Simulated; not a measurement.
# Rock-salt MgSe

All values below come from r²SCAN (PAW).

Numerical settings: plane-wave cutoff 600 eV, 12×12×12 k mesh, finite displacements, scalar-relativistic PAW data made under PBE.

Cell: relaxed at this level.

| Property | Value |
|---|---|
| zone-centre TO phonon frequency | 183 cm⁻¹ |
| zone-centre LO phonon frequency | 315 cm⁻¹ |
